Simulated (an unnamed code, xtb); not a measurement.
PBE-D3(BJ) against CCSD(T) for BeCl2, multiplicity 1. Each level is taken at its own relaxed geometries (xtb for GFN1-xTB, GFN2-xTB; the unnamed code for the rest; where no basis is named, def2-TZVP; correlated levels with the program's default frozen cores; DFT functionals carry a dispersion term only where D3 is named; B3LYP without a tag has the VWN-RPA local term).

The structure compared is the lowest at CCSD(T) among those that both levels reach and that pass the checks made (modes over 15 cm⁻¹, clear bonding, no singlet with degenerate open orbitals and, where defined, T1 under 0.022 for singlets or 0.03 for open shells and <S²> within 0.1 of the pure value). Its geometry at CCSD(T):

```xyz
3

Be     0.0000     0.0000     0.0000
Cl     1.2443     0.3774    -1.2654
Cl    -1.2443    -0.3775     1.2654
```
Charge 0, spin multiplicity 1.

| quantity | GFN1-xTB | GFN2-xTB | BLYP/6-31G* | B3LYP/6-31G* | PBE-D3(BJ) | B3LYP (VWN5)-D3(BJ) | MP2 | CCSD(T) |
|---|---|---|---|---|---|---|---|---|
| mean Cl–Be bond (Å) | 1.820 | 1.763 | 1.812 | 1.803 | ? | 1.805 | 1.812 | 1.814 |
| highest mode (cm⁻¹) | 1060 | 1028 | 1113 | 1138 | ? | 1124 | 1129 | 1120 |
| harmonic zero-point energy (kcal/mol) | 2.56 | 2.61 | 2.80 | 2.86 | ? | 2.85 | 2.85 | 2.83 |

**Question.** Estimate the withheld PBE-D3(BJ) values from the levels shown.

**Answer.** 
- mean Cl–Be bond (Å), PBE-D3(BJ): 1.809
- highest mode (cm⁻¹), PBE-D3(BJ): 1114
- harmonic zero-point energy (kcal/mol), PBE-D3(BJ): 2.81

PBE-D3(BJ) − CCSD(T): mean Cl–Be bond (Å) -0.006; highest mode (cm⁻¹) -5; harmonic zero-point energy (kcal/mol) -0.02.

The ab initio and DFT runs are restricted. CCSD(T) started from a stationary point reached with frozen-core MP2/def2-TZVP. Only some starts were tried; other isomers or loose complexes may lie lower. Modes are matched by rank, not by symmetry. 

CCSD(T) is a level with limits of its own, so these are differences from it and not errors. Differences are taken before rounding.
MP2, CCSD(T): Frozen core orbitals: 10, fewer than the noble-gas cores hold.
Bonds are judged by distance (1.2 times the sum of covalent radii, 1.32 for bridging hydrogen, 1.5 where pieces are held stiffly; atoms across a flat four-ring of two O, N, S or halogen bridges, and doubly bridged s-block atoms, are not joined).
